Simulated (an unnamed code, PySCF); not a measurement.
Molecule: sum formula SiN$_{3}$H$_{6}$, charge 0, multiplicity 2. It need not be the lowest isomer of its formula. 
Structure (B3LYP-D3(BJ)/def2-TZVP (unnamed code) minimum search):
```
Si
N 1 1.7319
H 2 1.0080 1 120.75
H 2 1.0096 3 111.49 1 145.22
N 1 1.7319 2 107.61 3 152.25
H 5 1.0080 1 120.75 2 -92.05
H 5 1.0096 6 111.49 1 145.22
N 1 1.7319 2 107.61 3 -92.05
H 8 1.0080 1 120.75 2 152.25
H 8 1.0096 9 111.49 1 145.22
```
Charge 0, spin multiplicity 2.


Quantity: enthalpy of formation at 298 K (from the atomisation energy, B3LYP-D3(BJ)/def2-TZVP harmonic zero-point and thermal terms from PySCF, and the atoms' enthalpies of formation in the G2/97 table, which holds older values for B and Si; no spin-orbit terms, and no core term in the frozen-core levels), in kcal/mol. Valence correlation only, unless marked. UHF or UKS for open shells. Spin-orbit coupling is left out. No relativistic terms. The coupled-cluster limit lacks core correlation, which all-electron functionals hold. CBS(X,Y): correlation extrapolated as X^-3; Hartree-Fock from the larger set. The bracket is a focal-point correction in the basis named.

```csv
level,program,enthalpy of formation at 298 K (kcal/mol),minus last row
BLYP-D3(BJ)/def2-TZVPD,unnamed code + dftd3,-30.1,-10.1
"MP2/CBS(cc-pV(T+d)Z,cc-pV(Q+d)Z)",unnamed code,-29.4,-9.4
"MP2/CBS(def2-TZVPP,def2-QZVPP)",unnamed code,-29.7,-9.7
RI-MP2/cc-pV(T+d)Z,unnamed code,4.3,24.3
"RI-MP2/CBS(def2-TZVPP,def2-QZVPP)+[CCSD(T)-MP2]/def2-TZVPP",unnamed code,-19.5,0.5
"CCSD(T)/CBS(cc-pV(T+d)Z,cc-pV(Q+d)Z)",unnamed code,-19.0,1.0
"CCSD(T)/CBS(aug-cc-pV(T+d)Z,aug-cc-pV(Q+d)Z)",unnamed code,-20.0,0.0
```
